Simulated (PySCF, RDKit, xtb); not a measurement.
# CH2OSi: a search for the lowest isomer, part 2 of 2

Given the formula CH2OSi and nothing else, which arrangement of the atoms is the most stable in the gas at 298.15 K, and what are its properties?

xtb, the unnamed code and PySCF; isolated molecules.

### Step 10. c224a at CCSD(T)/def2-TZVP

geometry.xyz

```xyz
5

C     -1.685903    -1.078969    -0.810398
O     -1.783617    -1.783829     0.090011
Si    -1.547027     0.380419    -2.004938
H     -2.648116    -0.225025    -2.846920
H     -0.354742    -0.284408    -2.656139
```

run.py

```python
# O=C=[SiH2]
from pyscf import gto, cc

mol = gto.M(
    atom='geometry.xyz',
    verbose=3,
    basis='def2-tzvp',
    max_memory=3720,
)

hf = mol.RHF()
hf.conv_tol = 1e-09
hf.max_cycle = 100
hf.kernel()
if not hf.converged:
    hf = hf.newton().run(hf.mo_coeff, hf.mo_occ)

mycc = cc.CCSD(hf, frozen=7)
mycc.kernel()
e_t = mycc.ccsd_t()
e_tot = mycc.e_tot + e_t
print('Final energy', e_tot)
```

Started as:

```console
$ OMP_NUM_THREADS=2 python run.py
```

Standard output:

```text
converged SCF energy = -402.823461813842
E(CCSD) = -403.330063134124  E_corr = -0.5066013202825075
CCSD(T) correction = -0.0258713836627869
Final energy -403.3559345177868
```

It took 23 s on 2 threads of Arm Neoverse V2, shared host; peak memory 0.83 GiB.

### Step 11. Free energies and the winner

Energies in kcal/mol from c421; G adds the thermal terms to the CCSD(T)/def2-TZVP energy. The columns left of the relaxed level are at the tight-binding geometries.

| label | SMILES | spin | GFN2-xTB | HF/STO-3G | r2SCAN-D4/def2-SVP | B3LYP/6-31G* | HF/def2-TZVP | MP2/def2-TZVP | CCSD(T)/def2-TZVP | G | share at equilibrium | T1 |
| --- | --- | --- | --- | --- | --- | --- | --- | --- | --- | --- | --- | --- |
| c421 | C1O[Si]1 | singlet | 0.0 | 0.0 | 0.0 | 0.0 | 0.0 | 0.0 | 0.0 | 0.0 | 97.6 % | 0.020 |
| c224a | [O][C][SiH2] ‡ | singlet | 27.7 | 34.5 | 9.3 | 3.7 | 3.4 | 8.9 | 7.1 | 2.2 | 2.4 % | 0.022 |
| c821a | C=[Si]=O | singlet | -28.9 | 88.7 | 12.8 | 18.0 | 16.7 | 6.7 | 10.8 | 9.4 | < 0.1 % | 0.022 |

‡ marks the bonded skeleton alone, with all bonds drawn single: no Lewis structure was assigned that passes a check against the bond lengths.

Lowest found: c421, `C1O[Si]1`, a singlet. Bond lengths: C1–O2 1.477 Å, C1–Si3 1.882 Å, O2–Si3 1.679 Å, C1–H4 1.091 Å, C1–H5 1.091 Å. Angles: C1–O2–Si3 72.9°, O2–C1–Si3 58.5°, C1–Si3–O2 48.6°, O2–C1–H4 112.3°, O2–C1–H5 112.3°, Si3–C1–H4 122.5°, Si3–C1–H5 122.5°, H4–C1–H5 113.3°.

```xyz
5

C    -0.2735    0.4735    0.1394
O     1.0626    0.1864   -0.4219
Si   -0.0691   -0.4042   -1.5131
H    -0.4567   -0.0646    1.0704
H    -0.4702    1.5439    0.2143
```

### Step 12. Density, orbitals and dipole (PBE0/def2-TZVPD)

run.py

```python
import pyscf.grad
from pyscf import gto, dft

system = gto.M(
    atom='''
C       -0.273473       0.473536       0.139369
O        1.062642       0.186352      -0.421908
Si      -0.069077      -0.404174      -1.513051
H       -0.456730      -0.064648       1.070373
H       -0.470231       1.543876       0.214325
''',
    basis='def2-tzvpd',
    charge=0,
    verbose=3,
    max_memory=3720,
)

ks = dft.RKS(system, xc='pbe0')
ks = ks.density_fit(auxbasis='def2-universal-jkfit')
ks.conv_tol = 1e-09
ks.max_cycle = 100
ks.grids.level = 3
ks.kernel()
if not ks.converged:
    ks = ks.newton().run(ks.mo_coeff, ks.mo_occ)

energy = ks.e_tot
print('E(%s) = %.9f' % ('PBE0', energy))
grad = ks.Gradients().kernel()
ks.analyze()
```

Started as:

```console
$ OMP_NUM_THREADS=2 python run.py
```

Standard output:

```text
converged SCF energy = -403.784026272413
E(PBE0) = -403.784026272
--------------- DFRKS gradients ---------------
         x                y                z
0 C    -0.0051395604     0.0035231911     0.0067260970
1 O     0.0120184752     0.0031991146     0.0059212381
2 Si    -0.0066243521    -0.0084514096    -0.0157609096
3 H    -0.0001251469    -0.0002865218     0.0021590941
4 H    -0.0001143159     0.0019454570     0.0009658602
----------------------------------------------
**** MO energy ****
MO #1   energy= -66.2829695607841  occ= 2
MO #2   energy= -19.2281045131511  occ= 2
MO #3   energy= -10.2586351369559  occ= 2
MO #4   energy= -5.35845303449964  occ= 2
MO #5   energy= -3.69551146589264  occ= 2
MO #6   energy= -3.69010268280421  occ= 2
MO #7   energy= -3.68812224573621  occ= 2
MO #8   energy= -1.04851440243307  occ= 2
MO #9   energy= -0.663669350284032 occ= 2
MO #10  energy= -0.512943974179778 occ= 2
MO #11  energy= -0.472116886055813 occ= 2
MO #12  energy= -0.442018382917074 occ= 2
MO #13  energy= -0.324133117079094 occ= 2
MO #14  energy= -0.321072752531956 occ= 2
MO #15  energy= -0.257940906567256 occ= 2
MO #16  energy= -0.083316107886823 occ= 0
MO #17  energy= -0.0177210253489997 occ= 0
MO #18  energy= 0.0216122276978004 occ= 0
MO #19  energy= 0.0292343536717471 occ= 0
MO #20  energy= 0.0572481858771141 occ= 0
MO #21  energy= 0.0697806516737757 occ= 0
MO #22  energy= 0.079903857649317  occ= 0
MO #23  energy= 0.0962807256812943 occ= 0
MO #24  energy= 0.0963914749358457 occ= 0
MO #25  energy= 0.122794447776178  occ= 0
MO #26  energy= 0.131154578178065  occ= 0
MO #27  energy= 0.136886015513918  occ= 0
MO #28  energy= 0.145484344441588  occ= 0
MO #29  energy= 0.153239231247366  occ= 0
MO #30  energy= 0.164512754043103  occ= 0
MO #31  energy= 0.184543360608057  occ= 0
MO #32  energy= 0.213186724051023  occ= 0
MO #33  energy= 0.220238266995253  occ= 0
MO #34  energy= 0.237401164344155  occ= 0
MO #35  energy= 0.253485592298515  occ= 0
MO #36  energy= 0.269553724149402  occ= 0
MO #37  energy= 0.273172083765487  occ= 0
MO #38  energy= 0.291890007472079  occ= 0
MO #39  energy= 0.302315870645209  occ= 0
MO #40  energy= 0.322048558638431  occ= 0
MO #41  energy= 0.322810089230212  occ= 0
MO #42  energy= 0.337805129340937  occ= 0
MO #43  energy= 0.346022775679741  occ= 0
MO #44  energy= 0.360959774510706  occ= 0
MO #45  energy= 0.364703472808224  occ= 0
MO #46  energy= 0.369978552755191  occ= 0
MO #47  energy= 0.396263958381975  occ= 0
MO #48  energy= 0.402383892192227  occ= 0
MO #49  energy= 0.431672783480852  occ= 0
MO #50  energy= 0.455022397667768  occ= 0
MO #51  energy= 0.475900081659431  occ= 0
MO #52  energy= 0.484198158666088  occ= 0
MO #53  energy= 0.505179221799389  occ= 0
MO #54  energy= 0.551560106852029  occ= 0
MO #55  energy= 0.560776318442736  occ= 0
MO #56  energy= 0.574404203592979  occ= 0
MO #57  energy= 0.613580542960196  occ= 0
MO #58  energy= 0.640200091512339  occ= 0
MO #59  energy= 0.653318960009767  occ= 0
MO #60  energy= 0.657667322225572  occ= 0
MO #61  energy= 0.703292415314372  occ= 0
MO #62  energy= 0.724706452863302  occ= 0
MO #63  energy= 0.733864119267361  occ= 0
MO #64  energy= 0.837626150541976  occ= 0
MO #65  energy= 0.862027862430322  occ= 0
MO #66  energy= 0.908571135459678  occ= 0
MO #67  energy= 0.940383971924532  occ= 0
MO #68  energy= 0.956124594422425  occ= 0
MO #69  energy= 0.982394740188995  occ= 0
MO #70  energy= 0.984656152382635  occ= 0
MO #71  energy= 1.05366927503947   occ= 0
MO #72  energy= 1.06990055812846   occ= 0
MO #73  energy= 1.09188045014389   occ= 0
MO #74  energy= 1.09236090783383   occ= 0
MO #75  energy= 1.13942520099898   occ= 0
MO #76  energy= 1.18927047087104   occ= 0
MO #77  energy= 1.19224722377827   occ= 0
MO #78  energy= 1.22285728814188   occ= 0
MO #79  energy= 1.26640036657449   occ= 0
MO #80  energy= 1.28414320665917   occ= 0
MO #81  energy= 1.30072520435727   occ= 0
MO #82  energy= 1.31734563432174   occ= 0
MO #83  energy= 1.39338925392409   occ= 0
MO #84  energy= 1.44336312536996   occ= 0
MO #85  energy= 1.47514606861665   occ= 0
MO #86  energy= 1.64837369059746   occ= 0
MO #87  energy= 1.66442585779878   occ= 0
MO #88  energy= 1.70250284966426   occ= 0
MO #89  energy= 1.78750893428464   occ= 0
MO #90  energy= 1.81396103874083   occ= 0
MO #91  energy= 1.85762526076856   occ= 0
MO #92  energy= 1.86913533374731   occ= 0
MO #93  energy= 2.02526105400528   occ= 0
MO #94  energy= 2.08464402529938   occ= 0
MO #95  energy= 2.12950978971339   occ= 0
MO #96  energy= 2.14175026082432   occ= 0
MO #97  energy= 2.20206648943294   occ= 0
MO #98  energy= 2.30204825651174   occ= 0
MO #99  energy= 2.3058705567243    occ= 0
MO #100 energy= 2.4772755433825    occ= 0
MO #101 energy= 2.48590042690371   occ= 0
MO #102 energy= 2.66116541900573   occ= 0
MO #103 energy= 2.75589503548505   occ= 0
MO #104 energy= 2.78740662149037   occ= 0
MO #105 energy= 2.93368043900924   occ= 0
MO #106 energy= 2.93985320330856   occ= 0
MO #107 energy= 3.02647420204092   occ= 0
MO #108 energy= 3.14913014781569   occ= 0
MO #109 energy= 3.18445997768239   occ= 0
MO #110 energy= 3.30474719962415   occ= 0
MO #111 energy= 3.31529185590687   occ= 0
MO #112 energy= 3.40989125720698   occ= 0
MO #113 energy= 3.44637405163155   occ= 0
MO #114 energy= 3.45780210336465   occ= 0
MO #115 energy= 3.58655311083339   occ= 0
MO #116 energy= 3.60541235147848   occ= 0
MO #117 energy= 3.66243885455712   occ= 0
MO #118 energy= 4.26729072009848   occ= 0
MO #119 energy= 4.45041862944414   occ= 0
MO #120 energy= 4.59555866225513   occ= 0
MO #121 energy= 5.2444469726498    occ= 0
MO #122 energy= 5.25432933063641   occ= 0
MO #123 energy= 5.29621686439671   occ= 0
MO #124 energy= 5.30048970833908   occ= 0
MO #125 energy= 5.64292844617332   occ= 0
MO #126 energy= 5.68014568417737   occ= 0
MO #127 energy= 5.99610931391236   occ= 0
MO #128 energy= 6.18392192207896   occ= 0
MO #129 energy= 6.34544667379712   occ= 0
MO #130 energy= 6.57267143895403   occ= 0
MO #131 energy= 6.59345882203548   occ= 0
MO #132 energy= 6.70461779670554   occ= 0
MO #133 energy= 6.75292007920076   occ= 0
MO #134 energy= 6.90131687254782   occ= 0
MO #135 energy= 7.24711305293737   occ= 0
MO #136 energy= 11.0560273229526   occ= 0
MO #137 energy= 22.3804989548095   occ= 0
MO #138 energy= 44.0183997760048   occ= 0
 ** Mulliken atomic charges  **
charge of    0C =     -0.27093
charge of    1O =     -0.54291
charge of    2Si =      0.57873
charge of    3H =      0.11755
charge of    4H =      0.11756
Dipole moment(X, Y, Z, Debye): -1.40508, -0.22233, -0.39482
```

It took 7.2 s on 2 threads of Arm Neoverse V2, shared host; peak memory 1.2 GiB.

### Step 13. Electronic excitations (TD-CAM-B3LYP/def2-SVPD)

An in-house driver calls PySCF's response routines at TD-CAM-B3LYP/def2-SVPD; it has no typed input.

Standard output:

```text
coarse grid: 5040 points
cycle   1  E = -403.5917106172  dE =  2.807e-01  |g| = 6.897e-01  |ddm| = 2.557e+00
cycle   2  E = -403.2877875861  dE =  3.039e-01  |g| = 1.407e+00  |ddm| = 1.535e+00
cycle   3  E = -403.6982383316  dE = -4.105e-01  |g| = 4.590e-02  |ddm| = 9.679e-01
cycle   4  E = -403.6987191648  dE = -4.808e-04  |g| = 1.960e-02  |ddm| = 9.629e-02
cycle   5  E = -403.6988088208  dE = -8.966e-05  |g| = 9.017e-03  |ddm| = 3.032e-02
cycle   6  E = -403.6988313600  dE = -2.254e-05  |g| = 1.050e-03  |ddm| = 1.031e-02
cycle   7  E = -403.6988320465  dE = -6.865e-07  |g| = 3.961e-04  |ddm| = 3.426e-03
final grid: 45088 points
cycle   8  E = -403.7616898785  dE = -7.563e-06  |g| = 1.933e-03  |ddm| = 1.854e-02
cycle   9  E = -403.7616894386  dE =  4.399e-07  |g| = 2.498e-03  |ddm| = 4.629e-03
cycle  10  E = -403.7616907158  dE = -1.277e-06  |g| = 3.646e-04  |ddm| = 2.028e-03
cycle  11  E = -403.7616907414  dE = -2.562e-08  |g| = 1.132e-04  |ddm| = 3.758e-04
cycle  12  E = -403.7616907447  dE = -3.334e-09  |g| = 1.253e-05  |ddm| = 1.298e-04
cycle  13  E = -403.7616907448  dE = -1.099e-10  |g| = 3.635e-06  |ddm| = 2.948e-05
converged SCF energy = -403.7616907448

Static polarisability (au): isotropic 42.635, principal 36.941 37.528 53.437

Singlet excitations
state   eV       nm        f      main configurations
  1   3.3070    374.9   0.00557   H->L 0.98
  2   5.4786    226.3   0.01075   H-1->L 0.62, H->L+1 0.33
  3   5.5427    223.7   0.07525   H-2->L 0.96
  4   5.8726    211.1   0.04982   H->L+1 0.55, H-1->L 0.33
  5   6.8206    181.8   0.07117   H->L+2 0.74, H->L+3 0.12
  6   7.1690    172.9   0.01052   H-1->L+1 0.97
  7   7.2518    171.0   0.25708   H->L+3 0.75, H->L+2 0.17
  8   7.7906    159.1   0.16143   H-2->L+1 0.87

Triplet excitations (Tamm-Dancoff, eV): 2.5629 4.0600 4.4488
```

Run time: 2.6 s. Hardware: 2 threads of Arm Neoverse V2, shared host; peak memory 0.28 GiB.

The roots found:

| excited state | energy (eV) | strength |
| --- | --- | --- |
| 1 | 3.307 | 0.0056 |
| 2 | 5.479 | 0.0107 |
| 3 | 5.543 | 0.0752 |
| 4 | 5.873 | 0.0498 |
| 5 | 6.821 | 0.0712 |
| 6 | 7.169 | 0.0105 |
| 7 | 7.252 | 0.2571 |
| 8 | 7.791 | 0.1614 |

### Step 14. NMR shieldings (GIAO PBE0/pcSseg-1)

An in-house driver calls PySCF's response routines at GIAO PBE0/pcSseg-1; it has no typed input.

Standard output:

```text
coarse grid: 5040 points
cycle   1  E = -403.5662163093  dE =  3.059e-01  |g| = 6.990e-01  |ddm| = 2.029e+00
cycle   2  E = -402.7109726679  dE =  8.552e-01  |g| = 2.019e+00  |ddm| = 1.851e+00
cycle   3  E = -403.6710713072  dE = -9.601e-01  |g| = 8.462e-02  |ddm| = 1.470e+00
cycle   4  E = -403.6721631432  dE = -1.092e-03  |g| = 5.520e-02  |ddm| = 1.011e-01
cycle   5  E = -403.6728059601  dE = -6.428e-04  |g| = 1.944e-02  |ddm| = 5.665e-02
cycle   6  E = -403.6729113753  dE = -1.054e-04  |g| = 1.447e-03  |ddm| = 1.854e-02
cycle   7  E = -403.6729119220  dE = -5.467e-07  |g| = 3.009e-04  |ddm| = 1.499e-03
final grid: 45088 points
cycle   8  E = -403.7006089879  dE =  1.709e-06  |g| = 9.718e-03  |ddm| = 1.106e-02
cycle   9  E = -403.7005572629  dE =  5.172e-05  |g| = 1.920e-02  |ddm| = 1.502e-02
cycle  10  E = -403.7006259140  dE = -6.865e-05  |g| = 1.503e-03  |ddm| = 1.073e-02
cycle  11  E = -403.7006264459  dE = -5.319e-07  |g| = 2.447e-04  |ddm| = 1.307e-03
cycle  12  E = -403.7006264619  dE = -1.601e-08  |g| = 3.444e-05  |ddm| = 3.106e-04
cycle  13  E = -403.7006264622  dE = -3.124e-10  |g| = 7.492e-06  |ddm| = 4.925e-05
converged SCF energy = -403.7006264622

GIAO shielding tensors (ppm)
atom      isotropic    diamagn.    paramagn.     s11        s22        s33       span
  0 C      147.755     250.699    -102.944    102.826    146.954    193.486     90.660
  1 O       61.011     393.185    -332.174   -373.314     63.368    492.980    866.295
  2 Si     129.752     877.075    -747.323   -347.643     52.356    684.543   1032.186
  3 H       29.324      30.188      -0.863     24.020     27.798     36.156     12.136
  4 H       29.324      29.761      -0.437     24.016     27.799     36.156     12.140
```

It took 1.9 s on 2 threads of Arm Neoverse V2, shared host; peak memory 0.24 GiB.

Isotropic shieldings, averaged over atoms that the bond graph makes equivalent (absolute, not shifts):

| atoms | shielding (ppm) |
| --- | --- |
| C1 | 147.8 |
| O2 | 61.0 |
| Si3 | 129.8 |
| H4, H5 | 29.32 |

### Step 15. The cation at the same geometry (PBE0/def2-TZVPD)

calc.py

```python
from pyscf import gto, dft

system = gto.M(
    atom=[
    ('C', (-0.273473, 0.473536, 0.139369)),
    ('O', (1.062642, 0.186352, -0.421908)),
    ('Si', (-0.069077, -0.404174, -1.513051)),
    ('H', (-0.456730, -0.064648, 1.070373)),
    ('H', (-0.470231, 1.543876, 0.214325)),
],
    charge=1,
    spin=1,
    basis='def2-tzvpd',
    max_memory=3720,
    verbose=3,
)

mf = dft.UKS(system)
mf.xc = 'pbe0'
mf = mf.density_fit(auxbasis='def2-universal-jkfit')
mf.grids.level = 3
mf.conv_tol = 1e-09
mf.max_cycle = 100
mf.kernel()
if not mf.converged:
    mf = mf.newton().run(mf.mo_coeff, mf.mo_occ)
for _ in range(3):
    mo, _, stable, _ = mf.stability(return_status=True)
    if stable:
        break
    mf.kernel(mf.make_rdm1(mo, mf.mo_occ))

e_final = mf.e_tot
print('E = %.10f Eh' % e_final)
```

Started as:

```console
$ OMP_NUM_THREADS=2 python calc.py
```

Standard output:

```text
WARN: HOMO -0.262753920862934 >= LUMO -0.262753920862949

converged SCF energy = -403.441353408432  <S^2> = 0.76500229  2S+1 = 2.0149464
<class 'pyscf.df.df_jk.DFUKS'> wavefunction is stable in the internal stability analysis
E = -403.4413534084 Eh
```

It took 78 s on 2 threads of Arm Neoverse V2, shared host; peak memory 0.57 GiB.

### Step 16. The anion at the same geometry (PBE0/def2-TZVPD)

job.py

```python
from pyscf import gto, dft

mol = gto.M(
    atom=[
    ('C', (-0.273473, 0.473536, 0.139369)),
    ('O', (1.062642, 0.186352, -0.421908)),
    ('Si', (-0.069077, -0.404174, -1.513051)),
    ('H', (-0.456730, -0.064648, 1.070373)),
    ('H', (-0.470231, 1.543876, 0.214325)),
],
    max_memory=3720,
    basis='def2-tzvpd',
    spin=1,
    charge=-1,
    verbose=3,
)

mf = dft.UKS(mol, xc='pbe0')
mf = mf.density_fit(auxbasis='def2-universal-jkfit')
mf.grids.level = 3
mf.conv_tol = 1e-09
mf.max_cycle = 100
mf.kernel()
if not mf.converged:
    mf = mf.newton().run(mf.mo_coeff, mf.mo_occ)
for _ in range(3):
    mo, _, stable, _ = mf.stability(return_status=True)
    if stable:
        break
    mf.kernel(mf.make_rdm1(mo, mf.mo_occ))

etot = mf.e_tot
print('E = %.10f Eh' % etot)
```

Started as:

```console
$ OMP_NUM_THREADS=2 python job.py
```

Standard output:

```text
WARN: HOMO -0.106632384879333 >= LUMO -0.106632384879333

converged SCF energy = -403.797006741213  <S^2> = 0.75881521  2S+1 = 2.0087959
<class 'pyscf.df.df_jk.DFUKS'> wavefunction is stable in the internal stability analysis
E = -403.7970067412 Eh
```

Run time: 63 s. Hardware: 2 threads of Arm Neoverse V2, shared host; peak memory 0.57 GiB.

### Step 17. The triplet at the same geometry (PBE0/def2-TZVPD)

run.py

```python
from pyscf import gto, dft

mol = gto.Mole()
mol.atom = '''
C     -0.273473     0.473536     0.139369
O      1.062642     0.186352    -0.421908
Si    -0.069077    -0.404174    -1.513051
H     -0.456730    -0.064648     1.070373
H     -0.470231     1.543876     0.214325
'''
mol.max_memory = 3720
mol.spin = 2
mol.basis = 'def2-tzvpd'
mol.verbose = 3
mol.build()

mf = dft.UKS(mol, xc='pbe0')
mf = mf.density_fit(auxbasis='def2-universal-jkfit')
mf.max_cycle = 100
mf.grids.level = 3
mf.conv_tol = 1e-09
mf.kernel()
if not mf.converged:
    mf = mf.newton().run(mf.mo_coeff, mf.mo_occ)
for _ in range(3):
    mo, _, stable, _ = mf.stability(return_status=True)
    if stable:
        break
    mf.kernel(mf.make_rdm1(mo, mf.mo_occ))

e_tot = mf.e_tot
print('E = %.10f Eh' % e_tot)
```

Started as:

```console
$ OMP_NUM_THREADS=2 python run.py
```

Standard output:

```text
WARN: HOMO -0.106632384879333 >= LUMO -0.262753920862949

WARN: HOMO -0.113310513529825 >= LUMO -0.161664849504523

WARN: HOMO -0.16467011011634 >= LUMO -0.190633606446148

WARN: HOMO -0.172086657576003 >= LUMO -0.179683855032479

WARN: HOMO -0.169313188798981 >= LUMO -0.178135132058955

WARN: HOMO -0.169900383186928 >= LUMO -0.175895226839017

WARN: HOMO -0.17033458286388 >= LUMO -0.175445659923611

WARN: HOMO -0.170301305184047 >= LUMO -0.175083199333578

WARN: HOMO -0.170468957196533 >= LUMO -0.175025222628534

WARN: HOMO -0.170492844215943 >= LUMO -0.174973963465611

WARN: HOMO -0.17055751258598 >= LUMO -0.174980770062938

WARN: HOMO -0.170562842357079 >= LUMO -0.174968715388033

WARN: HOMO -0.170575658672128 >= LUMO -0.174970314158408

WARN: HOMO -0.170578217984534 >= LUMO -0.174970816713504

WARN: HOMO -0.17057792842683 >= LUMO -0.174970632382454

converged SCF energy = -403.693299358113  <S^2> = 2.0156067  2S+1 = 3.0103865
<class 'pyscf.df.df_jk.DFUKS'> wavefunction is stable in the internal stability analysis
E = -403.6932993581 Eh
```

It took 68 s on 2 threads of Arm Neoverse V2, shared host; peak memory 0.57 GiB.

### Step 18. Stability of the closed-shell solution (PBE0/def2-SVP)

run.py

```python
from pyscf import gto, dft

molecule = gto.M(
    atom='''
C     -0.273473     0.473536     0.139369
O      1.062642     0.186352    -0.421908
Si    -0.069077    -0.404174    -1.513051
H     -0.456730    -0.064648     1.070373
H     -0.470231     1.543876     0.214325
''',
    basis='def2-svp',
    max_memory=3720,
    verbose=3,
)

calc0 = dft.RKS(molecule)
calc0.xc = 'pbe0'
calc0 = calc0.density_fit(auxbasis='def2-universal-jkfit')
calc0.max_cycle = 100
calc0.grids.level = 3
calc0.kernel()
if not calc0.converged:
    calc0 = calc0.newton().run(calc0.mo_coeff, calc0.mo_occ)

e_tot = calc0.e_tot
print('Final energy', e_tot)
mo_i, mo_e, stable_i, stable_e = calc0.stability(internal=True, external=True, return_status=True)
print('stable: internal', stable_i, 'external', stable_e)
```

Started as:

```console
$ OMP_NUM_THREADS=2 python run.py
```

Standard output:

```text
converged SCF energy = -403.541998546611
Final energy -403.54199854661067
<class 'pyscf.df.df_jk.DFRKS'> wavefunction is stable in the internal stability analysis
<class 'pyscf.df.df_jk.DFRKS'> wavefunction is stable in the real -> complex stability analysis
<class 'pyscf.df.df_jk.DFRKS'> wavefunction is stable in the RHF/RKS -> UHF/UKS stability analysis
stable: internal True external True
```

Wall time 12 s (2 threads of Arm Neoverse V2, shared host); peak memory 0.35 GiB.

### Step 19. What came out

The summary covers parts 1 to 2.

| quantity | value |
| --- | --- |
| lowest structure found | C1O[Si]1, singlet |
| next finalist | [O][C][SiH2] ‡, singlet, 2.2 kcal/mol higher in G |
| share at equilibrium, among the finalists | 97.6 % |
| funnel | 30 starts, 16 minima at GFN2-xTB from these starts (19 with those found later), 8 screening runs, 3 relaxed, 3 ranked |
| lowest excitation (TD-CAM-B3LYP/def2-SVPD) | 3.31 eV (f = 0.006) |
| strongest of the states computed, same level | 7.25 eV (f = 0.257) |
| lowest triplet excitation, same level, Tamm-Dancoff | 2.56 eV |

**Reading.** The search ends on `C1O[Si]1`. The margin, 2.2 kcal/mol, is modest. HF/STO-3G, r2SCAN-D4/def2-SVP, B3LYP/6-31G*, HF/def2-TZVP and MP2/def2-TZVP already put its bonding pattern lowest among the structures in one piece; GFN2-xTB favours the singlet C=[Si]=O. A large T1 diagnostic among the finalists warns that one reference determinant may not suffice. It concerns: the winner; the finalist [O][C][SiH2] ‡ (singlet); the finalist C=[Si]=O (singlet). The search is not exhaustive (a finite list of starts, one conformer a finalist), so a lower isomer can't be ruled out.

‡ marks the bonded skeleton alone, with all bonds drawn single: no Lewis structure was assigned that passes a check against the bond lengths.
